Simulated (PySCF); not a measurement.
**SiNH3 (SMILES [N][SiH3]): ROCCSD(T)/STO-6G**

What is the energy change on altering one bond length of SiNH3 at ROCCSD(T)/STO-6G? The job is set up through a Python script.

The calculation is run with PySCF 2.14.0.

15 further runs of the same task are left out: 4 that didn't finish, 11 set aside as unsound or not needed.

## 1. The molecule

SiNH3 has 5 atoms, charge 0, and is taken as a triplet. As SMILES, `[N][SiH3]`. Geometry: relaxed at GFN2-xTB.

Bond lengths: N1–Si2 1.655 Å, Si2–H3 1.476 Å, Si2–H4 1.476 Å, Si2–H5 1.476 Å. Angles: N1–Si2–H3 111.3°, N1–Si2–H4 111.1°, N1–Si2–H5 111.1°, H3–Si2–H4 107.7°, H3–Si2–H5 107.7°, H4–Si2–H5 107.7°.

## 2. A single-point energy at ROCCSD(T)/STO-6G

input.py reads:

```python
from pyscf import gto, scf, cc

system = gto.M(
    atom='''
N       -1.536630       0.334330       0.479510
Si       0.010240      -0.002340      -0.003820
H        0.064950      -0.313200      -1.445390
H        0.555100      -1.162980       0.727210
H        0.906340       1.144190       0.242490
''',
    max_memory=1860,
    verbose=4,
    basis='sto-6g',
    spin=2,
)

hf = scf.ROHF(system)
hf.conv_tol = 1e-10
hf.kernel()
if not hf.converged:
    hf = hf.newton().run(hf.mo_coeff, hf.mo_occ)

mycc = cc.CCSD(hf, frozen=6)
mycc.kernel()
e_t = mycc.ccsd_t()
e_final = mycc.e_tot + e_t
print('Final energy', e_final)
```

On the command line:

```
$ OMP_NUM_THREADS=1 python input.py
```

What it wrote:

```text
PySCF version 2.14.0

[INPUT] num. atoms = 5
[INPUT] num. electrons = 24
[INPUT] charge = 0
[INPUT] spin (= nelec alpha-beta = 2S) = 2
[INPUT] symmetry False subgroup None
[INPUT] Mole.unit = angstrom
[INPUT] Symbol           X                Y                Z      unit          X                Y                Z       unit  Magmom
[INPUT]  1 N     -1.536630000000   0.334330000000   0.479510000000 AA   -2.903809854790   0.631792135226   0.906142573990 Bohr   0.0
[INPUT]  2 Si     0.010240000000  -0.002340000000  -0.003820000000 AA    0.019350795516  -0.004421959131  -0.007218753796 Bohr   0.0
[INPUT]  3 H      0.064950000000  -0.313200000000  -1.445390000000 AA    0.122737711791  -0.591862222214  -2.731391243185 Bohr   0.0
[INPUT]  4 H      0.555100000000  -1.162980000000   0.727210000000 AA    1.048986971746  -2.197713688347   1.374227735045 Bohr   0.0
[INPUT]  5 H      0.906340000000   1.144190000000   0.242490000000 AA    1.712734375738   2.162205734466   0.458239687946 Bohr   0.0

nuclear repulsion = 51.355040869041
number of shells = 11
number of NR pGTOs = 102
number of NR cGTOs = 17
basis = sto-6g
ecp = {}

******** <class 'pyscf.scf.rohf.ROHF'> ********
method = ROHF
initial guess = minao
damping factor = 0
level_shift factor = 0
DIIS = <class 'pyscf.scf.diis.CDIIS'>
diis_start_cycle = 1
diis_space = 8
diis_damp = 0
SCF conv_tol = 1e-10
SCF conv_tol_grad = None
SCF max_cycles = 50
direct_scf = True
direct_scf_tol = 1e-13
num. doubly occ = 11  num. singly occ = 2
Set gradient conv threshold to 1e-05
init E= -343.363782260781
  HOMO = -0.178089599943685  LUMO = 0.404737716740064  gap/eV = 15.85954
cycle= 1 E= -343.780167825932  delta_E= -0.416  |g|= 0.251  |ddm|= 1.87
  HOMO = 0.03110917137043  LUMO = 0.491790057323543  gap/eV = 12.53577
cycle= 2 E= -343.84677479076  delta_E= -0.0666  |g|= 0.113  |ddm|= 0.518
  HOMO = -0.0678761446450565  LUMO = 0.522994190448744  gap/eV = 16.07840
cycle= 3 E= -343.855620184239  delta_E= -0.00885  |g|= 0.015  |ddm|= 0.212
  HOMO = -0.0610674759919309  LUMO = 0.524191012731696  gap/eV = 15.92569
cycle= 4 E= -343.855780223845  delta_E= -0.00016  |g|= 0.00323  |ddm|= 0.0287
  HOMO = -0.058400187136797  LUMO = 0.524071107694198  gap/eV = 15.84985
cycle= 5 E= -343.855791614199  delta_E= -1.14e-05  |g|= 0.000907  |ddm|= 0.00755
  HOMO = -0.0588344197654209  LUMO = 0.524199860146568  gap/eV = 15.86517
cycle= 6 E= -343.855792813427  delta_E= -1.2e-06  |g|= 0.00013  |ddm|= 0.00234
  HOMO = -0.0588041475099909  LUMO = 0.524179582406639  gap/eV = 15.86380
cycle= 7 E= -343.855792840974  delta_E= -2.75e-08  |g|= 1.01e-05  |ddm|= 0.000301
  HOMO = -0.0587959865085927  LUMO = 0.52417907826654  gap/eV = 15.86356
cycle= 8 E= -343.855792841056  delta_E= -8.2e-11  |g|= 2.05e-06  |ddm|= 2.37e-05
  HOMO = -0.0587963175414022  LUMO = 0.524179155709408  gap/eV = 15.86357
Extra cycle  E= -343.855792841069  delta_E= -1.33e-11  |g|= 1.23e-06  |ddm|= 7.3e-06
converged SCF energy = -343.855792841069

WARN: RCCSD method does not support ROHF method. ROHF object is converted to UHF object and UCCSD method is called.

******** <class 'pyscf.cc.uccsd.UCCSD'> ********
CC2 = 0
CCSD nocc = (np.int64(7), np.int64(5)), nmo = (11, 11)
frozen orbitals 6
max_cycle = 50
direct = 0
conv_tol = 1e-07
conv_tol_normt = 1e-06
diis_space = 6
diis_start_cycle = 0
diis_start_energy_diff = 1e+09
Init t2, MP2 energy = -0.0492480373603491
Init E_corr(UCCSD) = -0.0512555918981753
cycle = 1  E_corr(UCCSD) = -0.0672543125133807  dE = -0.0159987206  norm(t1,t2) = 0.0575527
cycle = 2  E_corr(UCCSD) = -0.0732594651774416  dE = -0.00600515266  norm(t1,t2) = 0.0248254
cycle = 3  E_corr(UCCSD) = -0.0775619564601362  dE = -0.00430249128  norm(t1,t2) = 0.012617
cycle = 4  E_corr(UCCSD) = -0.0776342824659325  dE = -7.23260058e-05  norm(t1,t2) = 0.0041928
cycle = 5  E_corr(UCCSD) = -0.0776934600114805  dE = -5.91775455e-05  norm(t1,t2) = 0.00118069
cycle = 6  E_corr(UCCSD) = -0.0777073053600781  dE = -1.38453486e-05  norm(t1,t2) = 0.000517013
cycle = 7  E_corr(UCCSD) = -0.0777029071549786  dE = 4.3982051e-06  norm(t1,t2) = 0.000182641
cycle = 8  E_corr(UCCSD) = -0.077706411450179  dE = -3.5042952e-06  norm(t1,t2) = 5.65788e-05
cycle = 9  E_corr(UCCSD) = -0.0777076829909732  dE = -1.27154079e-06  norm(t1,t2) = 2.42669e-05
cycle = 10  E_corr(UCCSD) = -0.0777074044359724  dE = 2.78555001e-07  norm(t1,t2) = 9.24252e-06
cycle = 11  E_corr(UCCSD) = -0.0777069993480942  dE = 4.05087878e-07  norm(t1,t2) = 3.19067e-06
cycle = 12  E_corr(UCCSD) = -0.0777069289964269  dE = 7.03516673e-08  norm(t1,t2) = 1.04984e-06
cycle = 13  E_corr(UCCSD) = -0.077706936151194  dE = -7.15476708e-09  norm(t1,t2) = 4.84205e-07
UCCSD converged
E(UCCSD) = -343.93349977722  E_corr = -0.07770693615119401
UCCSD(T) correction = -0.000803032561642819
Final energy -343.9343028097816
```

Run time: 0.82 s. Hardware: 1 thread of Intel Xeon Platinum 8559C (Emerald Rapids), shared host; peak memory 0.12 GiB.

## 3. The distorted shape at the same level

input.py reads:

```python
from pyscf import gto, cc

molecule = gto.M(
    atom='''
N     -2.253530    -0.582919     0.282457
Si    -0.706660    -0.919589    -0.200873
H     -0.651950    -1.230449    -1.642443
H     -0.161800    -2.080229     0.530157
H      0.906340     1.144190     0.242490
''',
    basis='sto-6g',
    verbose=4,
    spin=2,
    charge=0,
    max_memory=1860,
)

mf = molecule.ROHF()
mf.conv_tol = 1e-10
mf.kernel()
if not mf.converged:
    mf = mf.newton().run(mf.mo_coeff, mf.mo_occ)

mycc = cc.CCSD(mf, frozen=6)
mycc.kernel()
e_t = mycc.ccsd_t()
e_tot = mycc.e_tot + e_t
print('Final energy', e_tot)
```

On the command line:

```
$ OMP_NUM_THREADS=1 python input.py
```

What it wrote:

```text
PySCF version 2.14.0

[INPUT] num. atoms = 5
[INPUT] num. electrons = 24
[INPUT] charge = 0
[INPUT] spin (= nelec alpha-beta = 2S) = 2
[INPUT] symmetry False subgroup None
[INPUT] Mole.unit = angstrom
[INPUT] Symbol           X                Y                Z      unit          X                Y                Z       unit  Magmom
[INPUT]  1 N     -2.253530000000  -0.582919000000   0.282457000000 AA   -4.258554513491  -1.101557262805   0.533766371966 Bohr   0.0
[INPUT]  2 Si    -0.706660000000  -0.919589000000  -0.200873000000 AA   -1.335393863185  -1.737771357163  -0.379594955820 Bohr   0.0
[INPUT]  3 H     -0.651950000000  -1.230449000000  -1.642443000000 AA   -1.232006946910  -2.325211620245  -3.103767445209 Bohr   0.0
[INPUT]  4 H     -0.161800000000  -2.080229000000   0.530157000000 AA   -0.305757686955  -3.931063086378   1.001851533021 Bohr   0.0
[INPUT]  5 H      0.906340000000   1.144190000000   0.242490000000 AA    1.712734375738   2.162205734466   0.458239687946 Bohr   0.0

nuclear repulsion = 48.5858427825634
number of shells = 11
number of NR pGTOs = 102
number of NR cGTOs = 17
basis = sto-6g
ecp = {}

******** <class 'pyscf.scf.rohf.ROHF'> ********
method = ROHF
initial guess = minao
damping factor = 0
level_shift factor = 0
DIIS = <class 'pyscf.scf.diis.CDIIS'>
diis_start_cycle = 1
diis_space = 8
diis_damp = 0
SCF conv_tol = 1e-10
SCF conv_tol_grad = None
SCF max_cycles = 50
direct_scf = True
direct_scf_tol = 1e-13
num. doubly occ = 11  num. singly occ = 2
Set gradient conv threshold to 1e-05
init E= -343.078288920802
  HOMO = -0.15105706862496  LUMO = 0.0599989054745997  gap/eV = 5.74313
cycle= 1 E= -343.479429513177  delta_E= -0.401  |g|= 0.446  |ddm|= 1.91
  HOMO = 0.186139752365011  LUMO = 0.233392112014798  gap/eV = 1.28580
cycle= 2 E= -343.392289939335  delta_E= 0.0871  |g|= 0.551  |ddm|= 1.24
  HOMO = -0.0560437986227874  LUMO = 0.181540506821429  gap/eV = 6.46500
cycle= 3 E= -343.624067518677  delta_E= -0.232  |g|= 0.0947  |ddm|= 0.962
  HOMO = -0.024692996736997  LUMO = 0.205581760287717  gap/eV = 6.26610
cycle= 4 E= -343.64538326921  delta_E= -0.0213  |g|= 0.0348  |ddm|= 0.348
  HOMO = -0.0273384689999598  LUMO = 0.193936859548168  gap/eV = 6.02121
cycle= 5 E= -343.646716878291  delta_E= -0.00133  |g|= 0.0219  |ddm|= 0.152
  HOMO = -0.0277189073251325  LUMO = 0.196795709494863  gap/eV = 6.10935
cycle= 6 E= -343.647194645578  delta_E= -0.000478  |g|= 0.0182  |ddm|= 0.104
  HOMO = -0.033199477395163  LUMO = 0.198892779900482  gap/eV = 6.31555
cycle= 7 E= -343.647669245008  delta_E= -0.000475  |g|= 0.00725  |ddm|= 0.0671
  HOMO = -0.0356493688836997  LUMO = 0.198050779948569  gap/eV = 6.35930
cycle= 8 E= -343.647727342021  delta_E= -5.81e-05  |g|= 0.00215  |ddm|= 0.0178
  HOMO = -0.0364506389466266  LUMO = 0.197252865869263  gap/eV = 6.35940
cycle= 9 E= -343.64772961744  delta_E= -2.28e-06  |g|= 0.00124  |ddm|= 0.00904
  HOMO = -0.0366209590112601  LUMO = 0.197221547587365  gap/eV = 6.36318
cycle= 10 E= -343.647732719657  delta_E= -3.1e-06  |g|= 0.000414  |ddm|= 0.00522
  HOMO = -0.0364926231190029  LUMO = 0.197315405794608  gap/eV = 6.36224
cycle= 11 E= -343.647732992413  delta_E= -2.73e-07  |g|= 0.000167  |ddm|= 0.00145
  HOMO = -0.0364629931969358  LUMO = 0.197317547042416  gap/eV = 6.36149
cycle= 12 E= -343.647733046529  delta_E= -5.41e-08  |g|= 8.32e-05  |ddm|= 0.000616
  HOMO = -0.0364468630447776  LUMO = 0.197326284995312  gap/eV = 6.36129
cycle= 13 E= -343.647733061077  delta_E= -1.45e-08  |g|= 3.23e-05  |ddm|= 0.000359
  HOMO = -0.0364336915184497  LUMO = 0.197324284931206  gap/eV = 6.36088
cycle= 14 E= -343.647733063115  delta_E= -2.04e-09  |g|= 4.18e-06  |ddm|= 0.000172
  HOMO = -0.0364326381088063  LUMO = 0.197325262683238  gap/eV = 6.36088
cycle= 15 E= -343.647733063134  delta_E= -1.91e-11  |g|= 1.45e-06  |ddm|= 1.4e-05
  HOMO = -0.0364335213064939  LUMO = 0.197324937321996  gap/eV = 6.36089
Extra cycle  E= -343.647733063135  delta_E= -7.96e-13  |g|= 1.15e-06  |ddm|= 7.31e-06
converged SCF energy = -343.647733063135

WARN: RCCSD method does not support ROHF method. ROHF object is converted to UHF object and UCCSD method is called.

******** <class 'pyscf.cc.uccsd.UCCSD'> ********
CC2 = 0
CCSD nocc = (np.int64(7), np.int64(5)), nmo = (11, 11)
frozen orbitals 6
max_cycle = 50
direct = 0
conv_tol = 1e-07
conv_tol_normt = 1e-06
diis_space = 6
diis_start_cycle = 0
diis_start_energy_diff = 1e+09
Init t2, MP2 energy = -0.102804892935996
Init E_corr(UCCSD) = -0.104824289452028
cycle = 1  E_corr(UCCSD) = -0.126073827270566  dE = -0.0212495378  norm(t1,t2) = 0.104995
cycle = 2  E_corr(UCCSD) = -0.136463477261042  dE = -0.01038965  norm(t1,t2) = 0.0610834
cycle = 3  E_corr(UCCSD) = -0.148562020136974  dE = -0.0120985429  norm(t1,t2) = 0.0432422
cycle = 4  E_corr(UCCSD) = -0.150393406274613  dE = -0.00183138614  norm(t1,t2) = 0.0222675
cycle = 5  E_corr(UCCSD) = -0.151194927237124  dE = -0.000801520963  norm(t1,t2) = 0.0145646
cycle = 6  E_corr(UCCSD) = -0.152104833994987  dE = -0.000909906758  norm(t1,t2) = 0.00878134
cycle = 7  E_corr(UCCSD) = -0.151868732934682  dE = 0.00023610106  norm(t1,t2) = 0.00599143
cycle = 8  E_corr(UCCSD) = -0.152669742038072  dE = -0.000801009103  norm(t1,t2) = 0.00489646
cycle = 9  E_corr(UCCSD) = -0.152865974572322  dE = -0.000196232534  norm(t1,t2) = 0.00332417
cycle = 10  E_corr(UCCSD) = -0.153003334136542  dE = -0.000137359564  norm(t1,t2) = 0.00202392
cycle = 11  E_corr(UCCSD) = -0.153007116901626  dE = -3.78276508e-06  norm(t1,t2) = 0.00112489
cycle = 12  E_corr(UCCSD) = -0.153022997621519  dE = -1.58807199e-05  norm(t1,t2) = 0.000748479
cycle = 13  E_corr(UCCSD) = -0.153029505222335  dE = -6.50760082e-06  norm(t1,t2) = 0.000537575
cycle = 14  E_corr(UCCSD) = -0.153022961131187  dE = 6.54409115e-06  norm(t1,t2) = 0.000374964
cycle = 15  E_corr(UCCSD) = -0.153014437910937  dE = 8.52322025e-06  norm(t1,t2) = 0.000218271
cycle = 16  E_corr(UCCSD) = -0.15300826473358  dE = 6.17317736e-06  norm(t1,t2) = 0.000111697
cycle = 17  E_corr(UCCSD) = -0.153006803164894  dE = 1.46156869e-06  norm(t1,t2) = 6.5957e-05
cycle = 18  E_corr(UCCSD) = -0.153007501139486  dE = -6.97974592e-07  norm(t1,t2) = 4.62551e-05
cycle = 19  E_corr(UCCSD) = -0.153009031201998  dE = -1.53006251e-06  norm(t1,t2) = 3.00057e-05
cycle = 20  E_corr(UCCSD) = -0.153010318489103  dE = -1.28728711e-06  norm(t1,t2) = 1.51308e-05
cycle = 21  E_corr(UCCSD) = -0.153010736007875  dE = -4.17518772e-07  norm(t1,t2) = 8.02311e-06
cycle = 22  E_corr(UCCSD) = -0.153010921578613  dE = -1.85570738e-07  norm(t1,t2) = 5.41247e-06
cycle = 23  E_corr(UCCSD) = -0.153010941236637  dE = -1.96580237e-08  norm(t1,t2) = 4.27826e-06
cycle = 24  E_corr(UCCSD) = -0.153010913344817  dE = 2.789182e-08  norm(t1,t2) = 3.0595e-06
cycle = 25  E_corr(UCCSD) = -0.153010894679541  dE = 1.86652754e-08  norm(t1,t2) = 2.01409e-06
cycle = 26  E_corr(UCCSD) = -0.153010905949085  dE = -1.12695441e-08  norm(t1,t2) = 1.34278e-06
cycle = 27  E_corr(UCCSD) = -0.153010930302165  dE = -2.43530797e-08  norm(t1,t2) = 1.01085e-06
cycle = 28  E_corr(UCCSD) = -0.153010929444781  dE = 8.57383553e-10  norm(t1,t2) = 7.71494e-07
UCCSD converged
E(UCCSD) = -343.8007439925799  E_corr = -0.1530109294447814
UCCSD(T) correction = -0.00276537885622467
Final energy -343.8035093714361
```

Wall time 0.91 s (1 thread of Intel Xeon Platinum 8559C (Emerald Rapids), shared host); peak memory 0.12 GiB.

## 4. What came out

At ROCCSD(T)/STO-6G, 6 core orbitals frozen:

| quantity | value |
| --- | --- |
| first shape: total energy | -343.93430 Eh |
| first shape: dipole moment (Hartree–Fock density) | 1.29 D |
| first shape: correlation energy (6 core orbitals frozen) | -78.5 mEh |
| first shape: (T) correction | -0.80 mEh |
| first shape: ⟨S²⟩ of the reference determinant | 2.000 |
| first shape: T1 diagnostic | 0.016 |
| distorted shape: total energy | -343.80351 Eh |
| distorted shape: dipole moment (Hartree–Fock density) | 2.19 D |
| distorted shape: correlation energy (6 core orbitals frozen) | -155.8 mEh |
| distorted shape: (T) correction | -2.77 mEh |
| distorted shape: ⟨S²⟩ of the reference determinant | 2.000 |
| distorted shape: T1 diagnostic | 0.065 |
| energy change with the Si2–H5 bond stretched from 1.476 to 2.657 Å | 3.559 eV |

In words: With the Si2–H5 bond stretched from 1.476 to 2.657 Å the energy rises by 3.56 eV (343 kJ/mol). The first shape isn't relaxed at this level, so the change isn't measured from a minimum. The minimal basis adds a large error of its own. Mulliken charges (first shape) of the mean-field density run from -0.32 on N1 to +0.79 on Si2. The triples (first shape) make up 1.0 % of the correlation energy. The T1 diagnostic (distorted shape) of 0.065 is above the customary mark for such species, so a single reference may not serve. The triples (distorted shape) make up 1.8 % of the correlation energy.
